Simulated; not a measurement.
Input file:

```yaml
crystal:
  periodic: [false, false, false]
  atoms:
    - {symbol: C, position_ang: [0.000000, 0.000000, -1.406467]}
    - {symbol: N, position_ang: [0.000000, 0.000000, -0.226567]}
    - {symbol: Ge, position_ang: [0.000000, 0.000000, 1.633033]}
basis:
  gaussian: {orbitals: cc-pVDZ}
total_charge: 1
magnetization: {spin_polarized: false}
correlation: {method: bccd_t, electrons: outside_noble_gas}
accuracy: high
output: {forces: true}
```

```sh
$ dft run in.yaml --threads 1 --pin off --events-out ev --progress --plain --max-ram 2393MiB
```

The program prints:

```
1080 factors; integrals over basis functions are off by at most 4.4e-9 eV
mean field evaluation 1: about -58970.3123 eV, gradient 5.0e1 eV
mean field evaluation 2: about -58970.7118 eV, gradient 4.9e1 eV
mean field evaluation 4: about -58976.4457 eV, gradient 3.6e0 eV
mean field evaluation 8: about -58976.5331 eV, gradient 3.3e-1 eV
mean field evaluation 16: about -58976.5337 eV, gradient 6.3e-9 eV
mean field -58976.53368432 eV, -2167.3476371685 hartree, gradient 1.0e-8 eV, S^2 0.000000; 0 other end points of the search recorded, 0 dependent functions left out
16 core orbitals not correlated: weight in the atoms' cores, before any rotation towards them, 0.998 or more for the frozen orbitals, at most 0.001 for the correlated occupied ones
reference -58976.53368432 eV, -2167.3476371685 hartree; 6, 6 occupied and 33, 33 virtual orbitals, 1080 factors
second order -8.26766479 eV of doubles, -0.00000000 eV of singles
cycle   1  -8.42240153 eV  change   -1.5e-1 eV  update   1.0e-1
cycle   2  -8.76151073 eV  change   -3.4e-1 eV  update   3.7e-2
cycle   3  -8.86763333 eV  change   -1.1e-1 eV  update   2.0e-2
cycle   4  -8.86150398 eV  change    6.1e-3 eV  update   5.2e-3
cycle   5  -8.85961223 eV  change    1.9e-3 eV  update   1.9e-3
cycle   6  -8.85995105 eV  change   -3.4e-4 eV  update   6.9e-4
cycle   7  -8.85960663 eV  change    3.4e-4 eV  update   2.6e-4
cycle   8  -8.85950839 eV  change    9.8e-5 eV  update   8.0e-5
cycle   9  -8.85950210 eV  change    6.3e-6 eV  update   3.0e-5
cycle  10  -8.85951010 eV  change   -8.0e-6 eV  update   9.5e-6
cycle  11  -8.85951210 eV  change   -2.0e-6 eV  update   5.2e-6
cycle  12  -8.85951515 eV  change   -3.1e-6 eV  update   1.5e-6
cycle  13  -8.85951547 eV  change   -3.2e-7 eV  update   6.8e-7
cycle  14  -8.85951629 eV  change   -8.2e-7 eV  update   1.8e-7
cycle  15  -8.85951632 eV  change   -2.5e-8 eV  update   7.2e-8
cycle  16  -8.85951632 eV  change   -3.4e-9 eV  update   3.4e-8
cycle  17  -8.85951565 eV  change    6.8e-7 eV  update   1.2e-7
cycle  18  -8.85951569 eV  change   -4.0e-8 eV  update   4.6e-8
cycle  19  -8.85951566 eV  change    2.7e-8 eV  update   1.7e-8
cycle  20  -8.85951565 eV  change    1.3e-8 eV  update   6.7e-9
cycle  21  -8.85951565 eV  change   7.0e-11 eV  update   2.8e-9
cycle  22  -8.85951565 eV  change  -1.6e-10 eV  update   1.1e-9
perturbative correction -0.44469504 eV, -0.0163422413 hartree
the calculation of the forces begins
Total energy: -58985.83789501 eV, -2167.6895606046 hartree
Atom 0 at     0.000000     0.000000    -1.406467 Å, force    -0.000000    -0.000000    -4.495483 eV/Å
Atom 1 at     0.000000     0.000000    -0.226567 Å, force     0.000000    -0.000000     5.650211 eV/Å
Atom 2 at     0.000000     0.000000     1.633033 Å, force     0.000000     0.000000    -1.154729 eV/Å
Dipole moment:    -0.000000    -0.000000     0.785710 e Å
```

Forces (eV/Å):
```
C    0.000  0.000 -4.495
N    0.000  0.000  5.650
Ge   0.000  0.000 -1.155
```

Ran on 1 thread of Arm Neoverse V1, shared host: 7 s wall, 0.21 GiB peak host memory.
